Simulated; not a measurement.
Job for the program: R-PBE0/def2-TZVPPD on CHN (SMILES C#N) with ghost functions, monomers drawn apart or pushed together. Files ending in .json are basis or fitting sets from the Basis Set Exchange.

Input:
```yaml
crystal:
  periodic: [false, false, false]
  atoms:
    - {symbol: C, position_ang: [-1.24173655, 1.04102897, 0.17973314]}
    - {symbol: N, position_ang: [-1.98824096, 1.38178261, -0.62158182]}
    - {symbol: H, position_ang: [-0.54110061, 0.72179297, 0.93158787]}
basis:
  gaussian:
    orbitals: def2-TZVPPD.json
    ghost_atoms:
      - {symbol: O, position_ang: [0.89186741, -0.01726735, 2.61411387]}
      - {symbol: Si, position_ang: [0.45283375, -0.94211603, 3.92797431]}
      - {symbol: H, position_ang: [1.81122917, 0.24977680, 2.53119210]}
      - {symbol: H, position_ang: [1.19657552, -2.22258743, 3.94270643]}
      - {symbol: H, position_ang: [-0.99201624, -1.18039493, 3.75634365]}
      - {symbol: H, position_ang: [0.71692307, -0.21906768, 5.19304756]}
hamiltonian:
  xc: {name: PBE0}
scf: {lower_state_search: off}
```

It printed:

```
Functional definition: PBE0
[...]
these checks for a lower state are left out or cut short: stability, starts, cluster_reference, orbital_swaps, neighbouring_geometries, increment
integrals: 0.15 GiB planned
1104 factors; their error is unknown
mean field: 1.21 GiB planned
mean field evaluation 1: about -2536.7862 eV, gradient 4.0e1 eV
mean field evaluation 2: about -2531.0184 eV, gradient 6.3e1 eV
mean field evaluation 4: about -2540.0628 eV, gradient 1.6e0 eV
mean field evaluation 8: about -2540.0682 eV, gradient 4.5e-2 eV
mean field evaluation 16: about -2540.0738 eV, gradient 7.5e-6 eV
mean field -2540.07378411 eV, -93.3459898422 hartree, gradient 7.5e-6 eV, S^2 0.000000; 0 other end points of the search recorded, 0 dependent functions left out
reference -2540.07380682 eV, -93.3459906768 hartree; 7, 7 occupied and 240, 240 virtual orbitals, 1104 factors
Total energy: -2540.07380682 eV, -93.3459906768 hartree
Checks for a lower state left out: stability, starts, cluster_reference, orbital_swaps, neighbouring_geometries, increment
```

The calculation finished and met its thresholds.

Cost: very roughly 4 core-seconds.
